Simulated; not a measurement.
What each rung costs, and what it gives

The pair of H2O (SMILES O, atoms 1–3) and CS2 (SMILES S=C=S, atoms 4–6), both closed shells, in one local arrangement (a lower one may exist), relaxed at PBE0-D4/def2-TZVP:

O1  (-0.258, -0.178, -1.875)
H2  (0.635, -0.513, -1.768)
H3  (-0.321, 0.547, -1.248)
S4  (-0.492, -1.389, 1.952)
C5  (-0.019, 0.045, 1.632)
S6  (0.456, 1.488, 1.308)
(Å)

Interaction energies are counterpoise-corrected; the time is that of the whole pair.

Basis: as named in each row; cores frozen in the correlated methods. B3LYP uses VWN-RPA correlation. Extrapolation: Hartree–Fock as exp(−7.88 √X), correlation as X^−2.97.

Times are rough, for one single point on 4 threads of a shared host (Arm Neoverse V1).

The estimate by CCSD(T) at an estimated basis limit (MP2 extrapolated from triple and quadruple zeta, plus CCSD(T) − MP2 in triple zeta) is -0.051 eV.

```json
{"method": "HF", "basis": "STO-3G", "time (s)": "under 1", "interaction energy (eV)": "0.037", "method less estimate": "0.088"}
{"method": "PBE-D4", "basis": "STO-3G", "time (s)": "under 1", "interaction energy (eV)": "-0.037", "method less estimate": "0.014"}
{"method": "SPW92", "basis": "def2-SVP", "time (s)": "under 1", "interaction energy (eV)": "-0.077", "method less estimate": "-0.026"}
{"method": "B3LYP-D4", "basis": "6-31G", "time (s)": "under 1", "interaction energy (eV)": "-0.035", "method less estimate": "0.016"}
{"method": "PBE-D4", "basis": "def2-SVP", "time (s)": "under 1", "interaction energy (eV)": "-0.056", "method less estimate": "-0.005"}
{"method": "PBE0-D4", "basis": "def2-SVP", "time (s)": "under 1", "interaction energy (eV)": "-0.050", "method less estimate": "0.002"}
{"method": "CCSD(T)", "basis": "def2-SVP", "time (s)": "under 1", "interaction energy (eV)": "0.000", "method less estimate": "0.051"}
{"method": "PBE-D4", "basis": "def2-TZVPPD", "time (s)": "1", "interaction energy (eV)": "-0.062", "method less estimate": "-0.011"}
{"method": "revPBE-D4", "basis": "def2-TZVPPD", "time (s)": "2", "interaction energy (eV)": "-0.048", "method less estimate": "0.004"}
{"method": "BLYP-D4", "basis": "def2-TZVPPD", "time (s)": "2", "interaction energy (eV)": "-0.046", "method less estimate": "0.005"}
{"method": "B3LYP-D4", "basis": "def2-TZVPPD", "time (s)": "2", "interaction energy (eV)": "-0.050", "method less estimate": "0.001"}
{"method": "HSE06-D4", "basis": "def2-TZVPPD", "time (s)": "2", "interaction energy (eV)": "-0.055", "method less estimate": "-0.004"}
{"method": "PBE0-D4", "basis": "def2-TZVPPD", "time (s)": "2", "interaction energy (eV)": "-0.056", "method less estimate": "-0.004"}
{"method": "wB97M-V", "basis": "def2-SVP", "time (s)": "2", "interaction energy (eV)": "-0.040", "method less estimate": "0.011"}
{"method": "r2SCAN-D4", "basis": "def2-TZVPPD", "time (s)": "3", "interaction energy (eV)": "-0.058", "method less estimate": "-0.007"}
{"method": "B2PLYP", "basis": "def2-TZVPPD", "time (s)": "4", "interaction energy (eV)": "-0.015", "method less estimate": "0.036"}
{"method": "wB97X-V", "basis": "def2-TZVPPD", "time (s)": "5", "interaction energy (eV)": "-0.050", "method less estimate": "0.001"}
{"method": "B97M-V", "basis": "def2-TZVPPD", "time (s)": "5", "interaction energy (eV)": "-0.051", "method less estimate": "0.001"}
{"method": "wB97M-V", "basis": "def2-TZVPPD", "time (s)": "6", "interaction energy (eV)": "-0.050", "method less estimate": "0.001"}
{"method": "MP2", "basis": "def2-QZVPPD", "time (s)": "10", "interaction energy (eV)": "-0.052", "method less estimate": "0.000"}
{"method": "CCSD(T)", "basis": "def2-TZVPPD", "time (s)": "44", "interaction energy (eV)": "-0.038", "method less estimate": "0.013"}
```

No T1 diagnostic of these runs exceeds 0.021.
